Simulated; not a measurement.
`CCC(=N)F` → `[CH2]` (triplet) + `CC(=N)F` at 600 K and 1 bar (formal loss of a carbene).

Program: an electronic-structure code. Geometries: PBE0-D4/def2-TZVP. ΔE: electronic, gas phase. CCSD(T)/CBS is the MP2 limit (def2-TZVPP, def2-QZVPP) plus CCSD(T) − MP2 in def2-TZVPP, frozen cores. This one scheme is used for every species. Triplets are unrestricted, without spin–orbit coupling. Each species was taken in one conformer, which may not be the lowest.

```json
{"species": "`CCC(=N)F`", "CCSD(T)/CBS energy (Eh)": "-272.25658", "H − E (kJ/mol)": "290.1", "S (J/(mol·K))": "393.5"}
{"species": "`[CH2]` (triplet)", "CCSD(T)/CBS energy (Eh)": "-39.09499", "H − E (kJ/mol)": "66.5", "S (J/(mol·K))": "220.8"}
{"species": "`CC(=N)F`", "CCSD(T)/CBS energy (Eh)": "-232.99347", "H − E (kJ/mol)": "202.3", "S (J/(mol·K))": "341.4"}
```

H − E and S are ideal-gas, rigid-rotor, harmonic terms from PBE0-D4/def2-TZVP, for one conformer and one mirror image of each species, with the whole ground term of open shells counted as degenerate. 1 Eh = 2625.50 kJ/mol, R = 8.31446 J/(mol·K).

Question: By hand: ΔE, ΔH, ΔS and ΔG.

Answer: ΔE = (-39.09499) + (-232.99347) − (-272.25658) = 0.16812 Eh = 441.4 kJ/mol. Δ(H − E) = 66.5 + 202.3 − 290.1 = -21.3, so ΔH = 420.1 kJ/mol. ΔS = 220.8 + 341.4 − 393.5 = 168.7 J/(mol·K). ΔG = 420.1 − 600 × (168.7)/1000 = 318.9 kJ/mol.

Question: By hand: the equilibrium constant, and the temperature at which ΔG would vanish if ΔH and ΔS stayed fixed.

Answer: log₁₀ K = −ΔG/(RT ln 10) = -27.8. ΔG = 0 at ΔH/ΔS = 2490 K.

The number of gas molecules changes by +1, which sets the sign of ΔS. A doubt of 5 kJ/mol in ΔE shifts log₁₀ K by 0.4 here. Other conformers and mirror images would add mixing entropy, several J/(mol·K) or more a flexible species. A triplet takes part, so the spin changes. These are equilibria of isolated gas molecules and say nothing of rates. Largest T1 diagnostic: 0.012 (customary marks: 0.02 for closed shells, 0.045 for open ones).

Wall times of runs on species here (3 to 11 atoms): PBE0-D4/def2-TZVPP single point (3 runs), 0.5 to 2.3 s each on 2 to 4 threads; CCSD(T)/def2-QZVPP single point, 5.5 s on 2 threads; PBE0-D4/def2-TZVP relaxation (3 runs), 2.4 to 24 s each on 2 to 4 threads; MP2/def2-QZVPP single point (2 runs), 17 to 25 s each on 2 to 4 threads; CCSD(T)/def2-TZVPP single point (3 runs), 1 s to 2.3 min each on 2 to 4 threads; PBE0-D4/def2-TZVP vibrational analysis (3 runs), 1.9 s to 2 min each on 2 to 4 threads. They ran on AMD EPYC 7R13 or Arm Neoverse V1. The hosts were shared, so the times are rough. The program was a development build.
